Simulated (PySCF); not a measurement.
C3H6Cl, charge -1, singlet, at the geometry of the source list, with bond 5-1 at 2.4 times its length; PySCF with CASSCF(4,6)+NEVPT2/6-31G.

Here is a job for PySCF.
```python
from pyscf import gto, scf, mcscf, mrpt
import numpy

mol = gto.Mole()
mol.atom = '''
    C     0.049790   -0.684144    0.000000
    C     1.522748   -0.286968    0.000000
    C    -0.842839    0.541121    0.000000
    H    -0.179108   -1.293917    0.879201
    H    -0.499565   -2.147599   -2.110082
    Cl   -2.575649    0.097943    0.000000
    H     1.772043    0.305904   -0.884730
    H     1.772043    0.305904    0.884730
    H    -0.669958    1.154036    0.886460
    H    -0.669958    1.154036   -0.886460
'''
mol.basis = '6-31g'
mol.charge = -1
mol.spin = 0
mol.verbose = 4
mol.build()

mf = scf.RHF(mol)
mf.kernel()
mc = mcscf.CASSCF(mf, 6, 4)
mc.fix_spin_(ss=0.0)
mc.kernel()
occ = numpy.linalg.eigvalsh(mc.fcisolver.make_rdm1(mc.ci, mc.ncas, mc.nelecas))[::-1]
ss = mc.fcisolver.spin_square(mc.ci, mc.ncas, mc.nelecas)[0]
print('natural occupations', occ.round(4), ' <S^2>', round(ss, 4))
e2 = mrpt.NEVPT(mc).kernel()
print('E(NEVPT2) = %.10f' % (mc.e_tot + e2))
```

What the program printed (banner, timings and long lists left out):

```
PySCF version 2.14.0

[INPUT] verbose = 4
[INPUT] num. atoms = 10
[INPUT] num. electrons = 42
[INPUT] charge = -1
[INPUT] spin (= nelec alpha-beta = 2S) = 0
[INPUT] symmetry False subgroup None
[INPUT] Mole.unit = angstrom
[INPUT] Symbol           X                Y                Z      unit          X                Y                Z       unit  Magmom
[...]
nuclear repulsion = 146.644658120493
number of shells = 34
number of NR pGTOs = 136
number of NR cGTOs = 52
basis = 6-31g
ecp = {}

******** <class 'pyscf.scf.hf.RHF'> ********
method = RHF
initial guess = minao
damping factor = 0
level_shift factor = 0
DIIS = <class 'pyscf.scf.diis.CDIIS'>
diis_start_cycle = 1
diis_space = 8
diis_damp = 0
SCF conv_tol = 1e-09
SCF conv_tol_grad = None
SCF max_cycles = 50
direct_scf = True
direct_scf_tol = 1e-13
Set gradient conv threshold to 3.16228e-05
Initial guess from minao.
init E= -576.493698257406
[...]
cycle= 1 E= -576.127200672143  delta_E= 0.366  |g|= 0.466  |ddm|= 2.78
[...]
cycle= 2 E= -576.189105348384  delta_E= -0.0619  |g|= 0.27  |ddm|= 0.961
[...]
cycle= 3 E= -576.210469511796  delta_E= -0.0214  |g|= 0.0566  |ddm|= 0.351
[...]
cycle= 4 E= -576.211917876128  delta_E= -0.00145  |g|= 0.0166  |ddm|= 0.125
[...]
cycle= 5 E= -576.212091232605  delta_E= -0.000173  |g|= 0.00659  |ddm|= 0.0465
[...]
cycle= 6 E= -576.212124414441  delta_E= -3.32e-05  |g|= 0.00246  |ddm|= 0.0244
[...]
cycle= 7 E= -576.212133545707  delta_E= -9.13e-06  |g|= 0.00118  |ddm|= 0.0144
[...]
cycle= 8 E= -576.212135494247  delta_E= -1.95e-06  |g|= 0.000553  |ddm|= 0.00497
[...]
cycle= 9 E= -576.212136068528  delta_E= -5.74e-07  |g|= 0.000293  |ddm|= 0.00274
[...]
cycle= 10 E= -576.212136209901  delta_E= -1.41e-07  |g|= 0.000102  |ddm|= 0.00159
[...]
cycle= 11 E= -576.212136229732  delta_E= -1.98e-08  |g|= 2.59e-05  |ddm|= 0.000767
[...]
cycle= 12 E= -576.212136230567  delta_E= -8.35e-10  |g|= 1.2e-05  |ddm|= 0.000126
[...]
Extra cycle  E= -576.212136230659  delta_E= -9.22e-11  |g|= 6.16e-06  |ddm|= 2.48e-05
converged SCF energy = -576.212136230659

******** <class 'pyscf.mcscf.mc1step.CASSCF'> ********
CAS (2e+2e, 6o), ncore = 19, nvir = 27
max_cycle_macro = 50
max_cycle_micro = 4
conv_tol = 1e-07
conv_tol_grad = None
orbital rotation max_stepsize = 0.02
orbital rotation threshold for CI restart = 0.01
augmented hessian ah_max_cycle = 30
augmented hessian ah_conv_tol = 1e-12
augmented hessian ah_linear dependence = 1e-14
augmented hessian ah_level shift = 1e-08
augmented hessian ah_start_tol = 2.5
augmented hessian ah_start_cycle = 3
augmented hessian ah_grad_trust_region = 3
kf_trust_region = 3
kf_interval = 4
ci_response_space = 4
ci_grad_trust_region = 3
with_dep4 0
natorb = False
canonicalization = True
sorting_mo_energy = False
ao2mo_level = 2
internal_rotation = False
******** <class 'pyscf.fci.addons.SpinPenaltyFCISolver'> ********
max. cycles = 50
conv_tol = 1e-08
davidson only = True
linear dependence = 1e-12
level shift = 0.001
max iter space = 12
nroots = 1
pspace_size = 400
spin = None
CASCI E = -576.258365563651  S^2 = 0.0000000
Set conv_tol_grad to 0.000316228
macro iter   1 ( 21 JK    4 micro), CASSCF E = -576.287967525816  dE = -2.96019622e-02  S^2 = 0.0000000
               |grad[o]|=0.117  |grad[c]|=0.0379  |ddm|=0.133  |maxRot[o]|=0.298
macro iter   2 ( 21 JK    4 micro), CASSCF E = -576.294428529380  dE = -6.46100356e-03  S^2 = 0.0000000
               |grad[o]|=0.0469  |grad[c]|=0.0146  |ddm|=0.0625  |maxRot[o]|=  0.3
macro iter   3 ( 21 JK    4 micro), CASSCF E = -576.295967022732  dE = -1.53849335e-03  S^2 = 0.0000000
               |grad[o]|=0.0187  |grad[c]|=0.0057  |ddm|=0.0203  |maxRot[o]|=0.294
macro iter   4 ( 18 JK    4 micro), CASSCF E = -576.296906849061  dE = -9.39826328e-04  S^2 = 0.0000000
               |grad[o]|=0.0142  |grad[c]|=0.00261  |ddm|=0.0288  |maxRot[o]|=0.243
macro iter   5 (  9 JK    4 micro), CASSCF E = -576.297017461719  dE = -1.10612658e-04  S^2 = 0.0000000
               |grad[o]|=0.00751  |grad[c]|=0.00113  |ddm|=0.0409  |maxRot[o]|=0.034
macro iter   6 (  9 JK    4 micro), CASSCF E = -576.297039964000  dE = -2.25022808e-05  S^2 = 0.0000000
               |grad[o]|=0.00293  |grad[c]|=0.000507  |ddm|=0.0195  |maxRot[o]|=0.0094
macro iter   7 (  9 JK    4 micro), CASSCF E = -576.297044140605  dE = -4.17660522e-06  S^2 = 0.0000000
               |grad[o]|=0.0014  |grad[c]|=0.00022  |ddm|=0.00819  |maxRot[o]|=0.00324
macro iter   8 ( 10 JK    4 micro), CASSCF E = -576.297044815945  dE = -6.75339948e-07  S^2 = 0.0000000
               |grad[o]|=0.000593  |grad[c]|=0.000179  |ddm|=0.00188  |maxRot[o]|=0.00181
macro iter   9 (  3 JK    1 micro), CASSCF E = -576.297044962447  dE = -1.46501975e-07  S^2 = 0.0000000
               |grad[o]|=0.0004  |grad[c]|=9.09e-05  |ddm|=0.000522  |maxRot[o]|=0.00039
macro iter  10 (  3 JK    1 micro), CASSCF E = -576.297045044371  dE = -8.19243269e-08  S^2 = 0.0000000
               |grad[o]|=0.000311  |grad[c]|=8.08e-05  |ddm|=0.000443  |maxRot[o]|=0.000283
1-step CASSCF converged in  10 macro (124 JK  34 micro) steps
CASSCF canonicalization
Density matrix diagonal elements [1.82389448 1.70657201 0.4335238  0.01683762 0.00941052 0.00976158]
CASSCF energy = -576.297045044371
CASCI E = -576.297045044371  E(CI) = -2.22795057952919  S^2 = 0.0000000
natural occupations [1.9155 1.6641 0.3878 0.0186 0.0116 0.0023]  <S^2> 0.0

******** <class 'pyscf.mrpt.nevpt2.NEVPT'> ********
NEVPT2 (2e+2e, 6o), ncore = 19, nvir = 27
root = 0
Natural occ [1.91549385 1.66412062 0.38783766 0.01858784 0.01162011 0.00233992]
Natural orbital (expansion on meta-Lowdin AOs) in CAS space
               #1        #2        #3        #4        #5
0 C 1s           0.00259   0.00062  -0.00056   0.00005  -0.00022
0 C 2s           0.25282   0.14617  -0.22700  -0.08377   0.09274
0 C 3s           0.01919   0.02338  -0.03375   0.02368  -0.23540
0 C 2px         -0.08158  -0.08355   0.10032   0.20247  -0.00676
0 C 2py         -0.34642  -0.18493   0.30586  -0.14356  -0.17590
0 C 2pz         -0.44981  -0.32357   0.45960   0.12463  -0.07798
0 C 3px          0.00907  -0.02918   0.02205   0.16495   0.14199
0 C 3py         -0.03734  -0.01873   0.03976  -0.21632   0.30648
0 C 3pz         -0.03690  -0.04049   0.05530  -0.09128   0.51653
1 C 1s           0.00247  -0.00068   0.00052  -0.00013  -0.00014
1 C 2s           0.26346  -0.15571   0.17577  -0.12474   0.03916
1 C 3s           0.02624  -0.01549   0.00864   0.13671   0.03284
1 C 2px          0.35698  -0.19810   0.21789  -0.13062   0.02946
1 C 2py         -0.58800   0.31793  -0.36675   0.11096   0.14219
1 C 2pz         -0.06984   0.00833  -0.01435  -0.07161   0.23900
1 C 3px          0.05622  -0.04819   0.02597   0.29869   0.16573
1 C 3py         -0.07196   0.04091  -0.01031  -0.48753  -0.06969
1 C 3pz         -0.00359  -0.00922   0.00624  -0.10108   0.17682
2 C 1s          -0.00011  -0.00007   0.00006  -0.00036  -0.00011
2 C 2s           0.08084  -0.07707   0.06125   0.27089   0.07556
2 C 3s           0.00966  -0.00290   0.00180   0.03654  -0.02454
2 C 2px         -0.05889  -0.01465   0.05867  -0.29432   0.05174
2 C 2py         -0.07113   0.05914  -0.07121  -0.20435   0.06778
2 C 2pz         -0.02887  -0.00812   0.00269  -0.07775   0.16482
2 C 3px         -0.02345   0.01273  -0.00070  -0.16428  -0.01208
2 C 3py         -0.01705   0.00411  -0.00099  -0.09793   0.05280
2 C 3pz         -0.01169  -0.01025   0.00750  -0.05416   0.12162
3 H 1s          -0.03866   0.00553   0.01005  -0.05270  -0.12372
3 H 2s          -0.00566   0.00946  -0.00574  -0.01908  -0.05364
4 H 1s           0.07153   0.78688   0.60502   0.05683   0.04734
4 H 2s           0.00693   0.10803  -0.01278  -0.12628  -0.40414
5 Cl 1s         -0.00001   0.00002  -0.00000  -0.00011   0.00002
5 Cl 2s         -0.00004   0.00012  -0.00007  -0.00033  -0.00029
5 Cl 3s         -0.03965   0.00746   0.00355  -0.12251   0.00886
5 Cl 4s         -0.00548   0.01864  -0.00883  -0.06575  -0.08932
5 Cl 2px         0.00027  -0.00023   0.00007   0.00114   0.00006
5 Cl 2py         0.00015   0.00007  -0.00003   0.00022  -0.00005
5 Cl 2pz         0.00005   0.00008   0.00000  -0.00003   0.00001
5 Cl 3px        -0.11439   0.03147  -0.00471  -0.29505  -0.00754
5 Cl 3py        -0.00819   0.01388   0.01074  -0.06884  -0.00690
5 Cl 3pz         0.01054   0.01035   0.00261   0.01009  -0.01292
5 Cl 4px        -0.01835   0.01836  -0.00764  -0.10854  -0.04636
5 Cl 4py        -0.00383  -0.00885   0.00887  -0.00981   0.05281
5 Cl 4pz        -0.00036  -0.00710   0.00517   0.01688   0.02994
6 H 1s          -0.03414  -0.00392   0.00766   0.03896   0.07094
6 H 2s          -0.00499   0.00425  -0.00141  -0.00609  -0.01726
7 H 1s           0.00931   0.10430  -0.14572   0.09910  -0.21117
7 H 2s           0.01721   0.01741  -0.02057   0.02634  -0.12680
8 H 1s           0.07212   0.06945  -0.10300  -0.00064  -0.17872
8 H 2s           0.00356   0.02796  -0.02543  -0.04917  -0.13005
9 H 1s          -0.03619  -0.01418   0.03622  -0.08641   0.02260
9 H 2s          -0.01967   0.01605  -0.00529  -0.10374  -0.04312
               #6
0 C 1s          -0.00024
0 C 2s          -0.13922
0 C 3s          -0.23026
0 C 2px          0.07249
0 C 2py         -0.16653
0 C 2pz          0.05199
0 C 3px          0.20744
0 C 3py         -0.01197
0 C 3pz          0.23118
1 C 1s          -0.00022
1 C 2s          -0.12247
1 C 3s          -0.34467
1 C 2px         -0.14222
1 C 2py         -0.14388
1 C 2pz         -0.23975
1 C 3px         -0.40608
1 C 3py          0.36883
1 C 3pz         -0.15317
2 C 1s          -0.00021
2 C 2s           0.16520
2 C 3s           0.01118
2 C 2px         -0.04674
2 C 2py         -0.16190
2 C 2pz         -0.00475
2 C 3px         -0.08225
2 C 3py         -0.04742
2 C 3pz          0.00812
3 H 1s          -0.04407
3 H 2s          -0.05481
4 H 1s           0.00758
4 H 2s          -0.15925
5 Cl 1s         -0.00006
5 Cl 2s         -0.00022
5 Cl 3s         -0.04893
5 Cl 4s         -0.06928
5 Cl 2px         0.00065
5 Cl 2py         0.00002
5 Cl 2pz        -0.00005
5 Cl 3px        -0.13597
5 Cl 3py        -0.01380
5 Cl 3pz         0.00351
5 Cl 4px        -0.06881
5 Cl 4py         0.01177
5 Cl 4pz         0.02480
6 H 1s          -0.01360
6 H 2s          -0.04614
7 H 1s           0.32595
7 H 2s           0.04925
8 H 1s           0.00280
8 H 2s           0.00298
9 H 1s          -0.01120
9 H 2s          -0.03005
<CAS-nat-orb|mo-hf>  20     20       0.85564771
<CAS-nat-orb|mo-hf>  20     21      -0.41518309
<CAS-nat-orb|mo-hf>  21     20       0.40221515
<CAS-nat-orb|mo-hf>  21     21       0.90299147
<CAS-nat-orb|mo-hf>  22     22       0.96127683
<CAS-nat-orb|mo-hf>  23     23       0.50684711
<CAS-nat-orb|mo-hf>  23     40      -0.41636186
<CAS-nat-orb|mo-hf>  24     36       0.42797575
<CAS-nat-orb|mo-hf>  24     41       0.42210404
<CAS-nat-orb|mo-hf>  25     40       0.57518917
Sr    (-1)',   E = -0.00110311581012
Si    (+1)',   E = -0.00360766349821
Sijrs (0)  ,   E = -0.19649136495918
Sijr  (+1) ,   E = -0.03034500453181
Srsi  (-1) ,   E = -0.01403770621583
Srs   (-2) ,   E = -0.00186089819300
Sij   (+2) ,   E = -0.00364006714496
Sir   (0)' ,   E = -0.05118614539840
Nevpt2 Energy = -0.302271965751506
E(NEVPT2) = -576.5993170101
```
